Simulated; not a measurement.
Nudged elastic band run: BFH₃N

Input file:

```yaml
crystal:
  periodic: [false, false, false]
  atoms:
    - { symbol: B, position_ang: [0.145664, 0.021174, 0.0392] }
    - { symbol: F, position_ang: [0.224941, -0.452832, 1.284811] }
    - { symbol: H, position_ang: [1.140421, 0.461393, -0.483086] }
    - { symbol: "N", position_ang: [-1.076118, -0.003039, -0.623316] }
    - { symbol: H, position_ang: [-1.919917, -0.369157, -0.197999] }
    - { symbol: H, position_ang: [-1.19309, 0.342462, -1.565911] }
basis:
  gaussian: { orbitals: def2-SVP }
hamiltonian:
  xc: cam_b3lyp
  dispersion: d4
neb:
  order_check: false
  images: 7
  f_tol: 0.05
  max_iterations: 60
  final_atoms:
    - { symbol: B, position_ang: [-0.38737952, 0.01406479, -0.25228907] }
    - { symbol: F, position_ang: [1.99230278, -0.09113202, 1.41293073] }
    - { symbol: H, position_ang: [1.23199098, -0.04401128, 0.8488227] }
    - { symbol: "N", position_ang: [-1.5315106, 0.03518478, -0.98794231] }
    - { symbol: H, position_ang: [-2.41834707, -0.31428937, -0.6299312] }
    - { symbol: H, position_ang: [-1.56515557, 0.40018411, -1.93789183] }
  initial_path:
    images:
      - { positions_ang: [[0.145664, 0.021174, 0.0392], [0.224941, -0.452832, 1.284811], [1.140421, 0.461393, -0.483086], [-1.076118, -0.003039, -0.623316], [-1.919917, -0.369157, -0.197999], [-1.19309, 0.342462, -1.565911]] }
      - { positions_ang: [[0.1091472, 0.01636319, 0.0295725], [0.38859617, -0.31368007, 1.27257314], [1.20141149, 0.32351328, -0.34288287], [-1.14246101, -0.00324712, -0.66158344], [-1.95693728, -0.46406949, -0.29202686], [-1.27785555, 0.44112122, -1.55195347]] }
      - { positions_ang: [[0.07263039, 0.01155237, 0.019945], [0.55225133, -0.17452814, 1.26033528], [1.26240198, 0.18563355, -0.20267973], [-1.20880403, -0.00345525, -0.69985088], [-1.99395756, -0.55898198, -0.38605472], [-1.36262111, 0.53978045, -1.53799594]] }
      - { positions_ang: [[0.03611359, 0.00674156, 0.0103175], [0.7159065, -0.03537622, 1.24809741], [1.32339246, 0.04775383, -0.0624766], [-1.27514704, -0.00366337, -0.73811832], [-2.03097785, -0.65389447, -0.48008258], [-1.44738666, 0.63843967, -1.52403841]] }
      - { positions_ang: [[-0.00040322, 0.00193074, 0.00069], [0.87956166, 0.10377571, 1.23585955], [1.38438295, -0.0901259, 0.07772654], [-1.34149005, -0.0038715, -0.77638576], [-2.06799813, -0.74880696, -0.57411044], [-1.53215222, 0.7370989, -1.51008089]] }
      - { positions_ang: [[-0.09714729, 0.00496425, -0.06255477], [1.15774694, 0.05504878, 1.28012734], [1.34628496, -0.07859724, 0.27050058], [-1.38899519, 0.00589257, -0.8292749], [-2.15558536, -0.64017756, -0.58806563], [-1.54040306, 0.6528702, -1.61703362]] }
      - { positions_ang: [[-0.19389137, 0.00799777, -0.12579954], [1.43593222, 0.00632184, 1.32439514], [1.30818696, -0.06706859, 0.46327462], [-1.43650032, 0.01565664, -0.88216404], [-2.2431726, -0.53154817, -0.60202082], [-1.54865389, 0.56864151, -1.72398636]] }
      - { positions_ang: [[-0.29063544, 0.01103128, -0.1890443], [1.7141175, -0.04240509, 1.36866293], [1.27008897, -0.05553994, 0.65604866], [-1.48400546, 0.02542071, -0.93505318], [-2.33075984, -0.42291877, -0.61597601], [-1.55690473, 0.48441281, -1.8309391]] }
      - { positions_ang: [[-0.38737952, 0.01406479, -0.25228907], [1.99230278, -0.09113202, 1.41293073], [1.23199098, -0.04401128, 0.8488227], [-1.5315106, 0.03518478, -0.98794231], [-2.41834707, -0.31428937, -0.6299312], [-1.56515557, 0.40018411, -1.93789183]] }
```

Run as:

```bash
$ dft run input.yaml --threads 1 --pin off --max-ram 2048MiB --backend cpu --events-out ev --progress --plain --runs-dir out
```

Output, in part (warnings, iteration lines, the closing report on the highest movable image, with atoms numbered from 0):

```
NEB end point (image 0): max|allowed force component| = 8.807e-3 eV/Å (the criterion of neb.relax_end_points is 1.000e-2)
NEB end point (image 8): max|allowed force component| = 4.101e-3 eV/Å (the criterion of neb.relax_end_points is 1.000e-2)
NEB iter   1: max|band force component| = 7.428e0 eV/Å  barrier→ = 7.0191 eV  barrier← = 2.3732 eV  Δτ_max = 0.2000 Å  (217 SCF iters)
NEB iter   2: max|band force component| = 3.518e0 eV/Å  barrier→ = 5.8012 eV  barrier← = 1.1553 eV  Δτ_max = 0.2000 Å  (213 SCF iters)
NEB iter   3: max|band force component| = 2.349e0 eV/Å  barrier→ = 5.1071 eV  barrier← = 0.4612 eV  Δτ_max = 0.2000 Å  (205 SCF iters)
NEB iter   4: max|band force component| = 4.164e0 eV/Å  barrier→ = 5.5000 eV  barrier← = 0.8541 eV  Δτ_max = 0.1021 Å  (201 SCF iters)
NEB iter   5: max|band force component| = 1.644e0 eV/Å  barrier→ = 5.3076 eV  barrier← = 0.6617 eV  Δτ_max = 0.1472 Å  (193 SCF iters)
NEB iter   6: max|band force component| = 1.534e0 eV/Å  barrier→ = 5.1787 eV  barrier← = 0.5328 eV  Δτ_max = 0.2000 Å  (200 SCF iters)
NEB iter   7: max|band force component| = 8.507e-1 eV/Å  barrier→ = 4.8973 eV  barrier← = 0.2514 eV  Δτ_max = 0.2000 Å  (196 SCF iters)
NEB iter   8: max|band force component| = 9.638e0 eV/Å  barrier→ = 5.3164 eV  barrier← = 0.6705 eV  Δτ_max = 0.0922 Å  (203 SCF iters)
NEB iter   9: max|band force component| = 8.128e-1 eV/Å  barrier→ = 4.8421 eV  barrier← = 0.1962 eV  Δτ_max = 0.0757 Å  (190 SCF iters)
NEB iter  10: max|band force component| = 7.738e-1 eV/Å  barrier→ = 4.8047 eV  barrier← = 0.1589 eV  CI = image 3  Δτ_max = 0.1173 Å  (192 SCF iters)
NEB iter  11: max|band force component| = 9.592e-1 eV/Å  barrier→ = 4.8507 eV  barrier← = 0.2048 eV  CI = image 3  Δτ_max = 0.0615 Å  (191 SCF iters)
NEB iter  12: max|band force component| = 7.519e-1 eV/Å  barrier→ = 4.8363 eV  barrier← = 0.1905 eV  CI = image 3  Δτ_max = 0.0497 Å  (184 SCF iters)
NEB iter  13: max|band force component| = 1.603e-1 eV/Å  barrier→ = 4.8327 eV  barrier← = 0.1868 eV  CI = image 3  Δτ_max = 0.0329 Å  (185 SCF iters)
NEB iter  14: max|band force component| = 7.470e-2 eV/Å  barrier→ = 4.8327 eV  barrier← = 0.1868 eV  CI = image 3  Δτ_max = 0.0621 Å  (182 SCF iters)
NEB iter  15: max|band force component| = 1.916e-1 eV/Å  barrier→ = 4.8325 eV  barrier← = 0.1867 eV  CI = image 3  Δτ_max = 0.0306 Å  (177 SCF iters)
NEB iter  16: max|band force component| = 2.859e-2 eV/Å  barrier→ = 4.8325 eV  barrier← = 0.1866 eV  CI = image 3  Δτ_max = 0.0000 Å  (338 SCF iters)
Total energy: -4924.48428054 eV, -180.9714593744 hartree
Atom 0 at     0.160448     0.304995    -0.612567 Å, force     0.014232     0.002934     0.006018 eV/Å
Atom 1 at     0.551422    -0.368419     1.174203 Å, force     0.006968     0.005467    -0.010607 eV/Å
Atom 2 at     1.156355     0.111637     0.414821 Å, force    -0.009218    -0.004287     0.003504 eV/Å
Atom 3 at    -1.165633     0.052115    -0.795929 Å, force    -0.016510    -0.006070     0.003151 eV/Å
Atom 4 at    -1.725862    -0.400128    -0.077869 Å, force    -0.001400     0.002044    -0.002832 eV/Å
Atom 5 at    -1.654829     0.299801    -1.648959 Å, force     0.005928    -0.000088     0.000767 eV/Å
Dipole moment:    -0.666877    -0.035358    -0.304986 e Å
```

It converged. Neighbouring images differ by up to 2.5 eV, so the band resolves the path poorly. A vibrational analysis at the climbing image gives one clearly imaginary mode, 802i cm⁻¹: a first-order saddle point. The orbitals stay closed-shell, which can raise the energy where a bond breaks towards radicals; this wasn't checked here.

Final band (atoms are numbered from 1 in the order of the input):

```
image  path coordinate (Å)  energy (eV)  B1–F2 (Å)  B1–H3 (Å)  F2–H3 (Å)
    0                 0.00         0.00       1.34       1.21       2.19
    1                 0.52         0.46       1.35       1.19       1.97
    2                 1.04         2.99       1.55       1.20       1.50
    3                 1.56         4.83       1.95       1.44       1.08
    4                 2.05         4.69       2.44       1.84       0.96
    5                 2.54         4.67       2.61       1.88       0.95
    6                 3.03         4.67       2.73       1.91       0.95
    7                 3.52         4.66       2.85       1.94       0.95
    8                 4.01         4.65       2.91       1.96       0.95
```

Time of the run: 77 s on 1 thread of Intel(R) Xeon(R) 6975P-C (Granite Rapids) (shared host), peak memory 0.13 GiB.
